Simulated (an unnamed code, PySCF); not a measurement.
Process, species as SMILES: [CH] (CH) -> [CH] (CH) as singlet, charge +1 + e-
Geometries: B3LYP-D3(BJ)/def2-TZVP minima from the unnamed code (def2-SVP for the largest species), a single conformer each. The cation's restricted Hartree-Fock reference is unstable towards UHF. For neutral CH the coupled-cluster runs start from a markedly spin-contaminated, broken-symmetry UHF solution (⟨S²⟩ = 1.10), while the HF/def2-TZVPD value rests on a different, nearly spin-pure one (⟨S²⟩ = 0.76). A high T1 diagnostic in neutral CH (0.11) makes the coupled-cluster values less sure than usual.
Geometry of the first species:
```xyz
2

C      0.0000     0.0000    -0.1605
H      0.0000     0.0000     0.9630
```
Charge 0, spin multiplicity 2.

Wanted: adiabatic ionisation energy (electronic energy difference), in eV. Conventions: valence correlation only, UHF/UKS for unpaired electrons, spin-orbit terms neglected. Non-relativistic unless marked X2C. CBS marks a two-point X^-3 extrapolation of the correlation energy; Hartree-Fock from the larger set (for Q and 5 zeta extrapolated as (X+1)exp(-9√X)).

```csv
level,program,adiabatic ionisation energy (eV)
HF/def2-TZVPD,PySCF,10.19
```

### Question
Estimate the value at CCSD(T)/CBS(cc-pVQZ,cc-pV5Z) as computed with the unnamed code.

### Answer
10.60 eV, so HF/def2-TZVPD differs from it by -0.41 eV.
